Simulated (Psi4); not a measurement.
# Si2H5 (SMILES [SiH2][SiH3]): UB3LYP/def2-TZVP (density fitting with def2-universal-jkfit, sweep point 3), part 2 of 2

Psi4 1.11. The steps go on from the part before.

## (3) The singlet anion at the same level

Contents of run.py:

```python
import psi4

psi4.set_memory(1600000000)
psi4.set_num_threads(1)
psi4.set_output_file('output.dat', False)

molecule = psi4.geometry("""
-1 1
Si    -0.39608660    -2.57229520    -0.36112666
Si     0.67633298     1.68034447    -0.11716302
H     -0.00491329    -4.01358932     2.02257387
H     -2.97367303    -3.07004906    -1.37118528
H      0.39684249     2.83988042    -2.66073438
H     -0.93692621     3.10500900     1.69810790
H      3.35407490     1.90257626     0.70335606
units bohr
symmetry c1
""")

psi4.set_options({
    'basis': 'def2-TZVP',
    'reference': 'rks',
    'puream': True,
    'scf_type': 'df',
    'dft_radial_points': 99,
    'dft_spherical_points': 590,
    'df_basis_scf': 'def2-universal-jkfit',
})

energy_value, wavefunction = psi4.energy('b3lyp', return_wfn=True)
print(f'total energy {energy_value:.8f} hartree = {energy_value * 27.211386:.5f} eV')
for k, v in sorted(psi4.core.scalar_variables().items()):
    print(f'{k:45s} {v:18.10f}')
```

Started as:

```bash
python run.py
```

output.dat:

```text
Psi4 1.11 release

   => Loading Basis Set <=

    Name: DEF2-TZVP
    Role: ORBITAL
    Keyword: BASIS

         ---------------------------------------------------------
                                   SCF
                              RKS Reference
                        1 Threads,   1525 MiB Core
         ---------------------------------------------------------

  ==> Geometry <==

    Molecular point group: c1
    Full point group: C1

    Geometry (in Bohr), charge = -1, multiplicity = 1:

       Center              X                  Y                   Z               Mass
    ------------   -----------------  -----------------  -----------------  -----------------
         SI          -0.521913367363    -2.175786676000    -0.148218730119    27.976926534650
         SI           0.550506212637     2.076852994000     0.095744909881    27.976926534650
         H           -0.130740057363    -3.617080796000     2.235481799881     1.007825032230
         H           -3.099499797363    -2.673540536000    -1.158277350119     1.007825032230
         H            0.271015722637     3.236388944000    -2.447826450119     1.007825032230
         H           -1.062752977363     3.501517524000     1.911015829881     1.007825032230
         H            3.228248132637     2.299084784000     0.916263989881     1.007825032230

  Running in c1 symmetry.

  Rotational constants: A =      1.77219  B =      0.17925  C =      0.17481 [cm^-1]
  Rotational constants: A =  53128.89005  B =   5373.81483  C =   5240.81142 [MHz]
  Nuclear repulsion =   82.797384058725640

  Charge       = -1
  Multiplicity = 1
  Electrons    = 34
  Nalpha       = 17
  Nbeta        = 17

  ==> Algorithm <==

  SCF Algorithm Type is DF.
  DIIS enabled.
  MOM disabled.
  Fractional occupation disabled.
  Guess Type is SAD.
  Energy threshold   = 1.00e-06
  Density threshold  = 1.00e-06
  Integral threshold = 1.00e-12

  ==> Primary Basis <==

  Basis Set: DEF2-TZVP
    Blend: DEF2-TZVP
    Number of shells: 46
    Number of basis functions: 104
    Number of Cartesian functions: 114
    Spherical Harmonics?: true
    Max angular momentum: 3

  ==> DFT Potential <==

   => LibXC <=

    Version 7.1.2

   => Composite Functional: B3LYP <=

    B3LYP Hyb-GGA Exchange-Correlation Functional

    Deriv               =              1
    GGA                 =           TRUE
    Meta                =          FALSE

    Exchange Hybrid     =           TRUE
    MP2 Hybrid          =          FALSE

   => Exchange Functionals <=

    0.0800   Slater exchange
    0.7200         Becke 88

   => Exact (HF) Exchange <=

    0.2000               HF

   => Correlation Functionals <=

    0.1900   Vosko, Wilk & Nusair (VWN5_RPA)
    0.8100   Lee, Yang & Parr

   => LibXC Density Thresholds  <==

    XC_HYB_GGA_XC_B3LYP:  1.00E-15

   => Molecular Quadrature <=

    Radial Scheme          =       TREUTLER
    Pruning Scheme         =           NONE
    Nuclear Scheme         =       TREUTLER

    Blocking Scheme        =         OCTREE
    BS radius alpha        =              1
    Pruning alpha          =              1
    Radial Points          =             99
    Spherical Points       =            590
    Total Points           =         390035
    Total Blocks           =           2811
    Max Points             =            256
    Max Functions          =            103
    Weights Tolerance      =       1.00E-15

   => Loading Basis Set <=

    Name: DEF2-UNIVERSAL-JKFIT
    Role: JKFIT
    Keyword: DF_BASIS_SCF

  ==> Integral Setup <==

  DFHelper Memory: AOs need 0.031 GiB; user supplied 0.185 GiB.
  SCF_SUBTYPE=INCORE selected. In-core MEM_DF algorithm will be used.
  Using in-core AOs.

  ==> MemDFJK: Density-Fitted J/K Matrices <==

    J tasked:                   Yes
    K tasked:                   Yes
    wK tasked:                   No
    Memory [MiB]:               189
    Algorithm:                 Core
    Schwarz Cutoff:           1E-12
    Mask sparsity (%):       1.3683
    Fitting Condition:        1E-10

   => Auxiliary Basis Set <=

  Basis Set: DEF2-UNIVERSAL-JKFIT
    Blend: DEF2-UNIVERSAL-JKFIT
    Number of shells: 106
    Number of basis functions: 346
    Number of Cartesian functions: 410
    Spherical Harmonics?: true
    Max angular momentum: 4

  Cached 100.0% of DFT collocation blocks in 0.932 [GiB].

  Minimum eigenvalue in the overlap matrix is 2.1032263653E-03.
  Reciprocal condition number of the overlap matrix is 4.1455175653E-04.
    Using symmetric orthogonalization.

  ==> Pre-Iterations <==

  SCF Guess: Superposition of Atomic Densities via on-the-fly atomic UHF (no occupation information).

   -------------------------
    Irrep   Nso     Nmo
   -------------------------
     A        104     104
   -------------------------
    Total     104     104
   -------------------------

  ==> Iterations <==

                           Total Energy        Delta E     RMS |[F,P]|

   @DF-RKS iter SAD:  -581.50265329735021   -5.81503e+02   0.00000e+00
   @DF-RKS iter   1:  -581.84186823589607   -3.39215e-01   5.53899e-03 DIIS/ADIIS
   @DF-RKS iter   2:  -581.86050813394900   -1.86399e-02   5.10258e-03 DIIS/ADIIS
   @DF-RKS iter   3:  -582.02992600352184   -1.69418e-01   4.67210e-04 DIIS/ADIIS
   @DF-RKS iter   4:  -582.03162117399961   -1.69517e-03   1.25840e-04 DIIS/ADIIS
   @DF-RKS iter   5:  -582.03173754467889   -1.16371e-04   1.16115e-05 DIIS
   @DF-RKS iter   6:  -582.03173861482287   -1.07014e-06   5.27349e-06 DIIS
   @DF-RKS iter   7:  -582.03173888914785   -2.74325e-07   1.88279e-06 DIIS
   @DF-RKS iter   8:  -582.03173891127767   -2.21298e-08   1.65060e-07 DIIS
  Energy and wave function converged.

  ==> Post-Iterations <==

   Electrons on quadrature grid:
      Ntotal   =   34.0000012583 ; deviation = 1.258e-06

    Orbital Energies [Eh]
    ---------------------

    Doubly Occupied:

       1A    -65.922880     2A    -65.861024     3A     -5.085601
       4A     -5.024975     5A     -3.443780     6A     -3.443453
       7A     -3.442436     8A     -3.383260     9A     -3.383173
      10A     -3.380696    11A     -0.368755    12A     -0.282123
      13A     -0.187079    14A     -0.177625    15A     -0.139076
      16A     -0.100255    17A      0.037705

    Virtual:

      18A      0.179722    19A      0.190480    20A      0.197931
      21A      0.210598    22A      0.238210    23A      0.243522
      24A      0.294918    25A      0.309576    26A      0.314410
      27A      0.331360    28A      0.350318    29A      0.367196
      30A      0.392455    31A      0.392625    32A      0.420050
      33A      0.470980    34A      0.472947    35A      0.496510
      36A      0.504560    37A      0.519353    38A      0.545416
      39A      0.562654    40A      0.598258    41A      0.646007
      42A      0.685584    43A      0.689465    44A      0.763369
      45A      0.790222    46A      0.849856    47A      1.062072
      48A      1.063046    49A      1.068900    50A      1.088121
      51A      1.131711    52A      1.135566    53A      1.183296
      54A      1.196483    55A      1.201130    56A      1.209612
      57A      1.216244    58A      1.223779    59A      1.239832
      60A      1.279030    61A      1.294626    62A      1.315657
      63A      1.331306    64A      1.350381    65A      1.385326
      66A      1.394974    67A      1.419275    68A      1.462478
      69A      1.540231    70A      1.540592    71A      1.548121
      72A      1.589226    73A      1.759095    74A      1.786893
      75A      1.798279    76A      1.990395    77A      2.017148
      78A      2.041241    79A      2.047961    80A      2.112618
      81A      2.136329    82A      2.152576    83A      2.154420
      84A      2.178166    85A      2.200215    86A      2.243547
      87A      2.453528    88A      2.478747    89A      2.503081
      90A      2.542243    91A      2.543110    92A      2.732982
      93A      2.860844    94A      2.974073    95A      2.992121
      96A      3.048267    97A      6.281294    98A      6.331466
      99A      6.337048   100A      6.390400   101A      6.429482
     102A      6.553141   103A     10.439769   104A     10.790313

    Final Occupation by Irrep:
              A
    DOCC [    17 ]
    NA   [    17 ]
    NB   [    17 ]

  @DF-RKS Final Energy:  -582.03173891127767

   => Energetics <=

    Nuclear Repulsion Energy =             82.7973840587256404
    One-Electron Energy =                -977.2581543096904397
    Two-Electron Energy =                 347.8166152685341217
    DFT Exchange-Correlation Energy =     -35.3875839288469933
    Empirical Dispersion Energy =           0.0000000000000000
    VV10 Nonlocal Energy =                  0.0000000000000000
    Total Energy =                       -582.0317389112775572

Computation Completed

Properties will be evaluated at   0.000000,   0.000000,   0.000000 [a0]

Properties computed using the SCF density matrix

 Multipole Moments:

 ------------------------------------------------------------------------------------
     Multipole            Electronic (a.u.)      Nuclear  (a.u.)        Total (a.u.)
 ------------------------------------------------------------------------------------

 L = 1.  Multiply by 2.5417464519 to convert [e a0] to [Debye]
 Dipole X            :          0.5527998           -0.3934291            0.1593707
 Dipole Y            :         -0.1778709            1.3612984            1.1834275
 Dipole Z            :         -0.5322283            0.7220243            0.1897960
 Magnitude           :                                                    1.2090997

 ------------------------------------------------------------------------------------

	total time  =          9 seconds =       0.15 minutes
```

The script printed:

```text
total energy -582.03173891 hartree = -15837.89031 eV
CURRENT ENERGY                                   -582.0317389113
CURRENT REFERENCE ENERGY                         -582.0317389113
DD SOLVATION ENERGY                                 0.0000000000
DFT FUNCTIONAL TOTAL ENERGY                      -582.0317389113
DFT TOTAL ENERGY                                 -582.0317389113
DFT VV10 ENERGY                                     0.0000000000
DFT XC ENERGY                                     -35.3875839288
GRID ELECTRONS ALPHA                               17.0000006291
GRID ELECTRONS BETA                                17.0000006291
GRID ELECTRONS TOTAL                               34.0000012583
NUCLEAR REPULSION ENERGY                           82.7973840587
ONE-ELECTRON ENERGY                              -977.2581543097
PCM POLARIZATION ENERGY                             0.0000000000
PE ENERGY                                           0.0000000000
SCF ITERATION ENERGY                             -582.0317389113
SCF ITERATIONS                                      8.0000000000
SCF TOTAL ENERGY                                 -582.0317389113
TWO-ELECTRON ENERGY                               347.8166152685
XC GRID RADIAL POINTS                              99.0000000000
XC GRID SPHERICAL POINTS                          590.0000000000
XC GRID TOTAL POINTS                           390035.0000000000
```

It took 11 s on 1 thread of Intel Xeon 6975P-C (Granite Rapids), shared host; peak memory 1.2 GiB.

## (4) Summary of results

This closing draws on all 2 parts.

Level: UB3LYP/def2-TZVP (density fitting with def2-universal-jkfit, sweep point 3).

| quantity | value |
| --- | --- |
| doublet Si2H5: total energy | -581.99389 Eh |
| doublet Si2H5: dipole moment | 0.05 D |
| doublet Si2H5: HOMO energy (highest over α and β) | -5.93 eV |
| doublet Si2H5: LUMO energy (lowest over α and β) | -3.05 eV |
| doublet Si2H5: ⟨S²⟩ | 0.753 |
| singlet anion: total energy | -582.03174 Eh |
| singlet anion: HOMO energy | 1.03 eV |
| singlet anion: LUMO energy | 4.89 eV |
| singlet anion: HOMO–LUMO gap (to an unbound level, set by the basis) | 3.86 eV |
| vertical electron affinity (to the singlet anion) | 1.030 eV |

At fixed nuclei the extra electron is bound by 1.03 eV (99 kJ/mol). The basis has no diffuse functions, so the error can be as large as this value. The HOMO (singlet anion) lies at positive energy, 1.03 eV; only total energies tell whether the electron is bound.
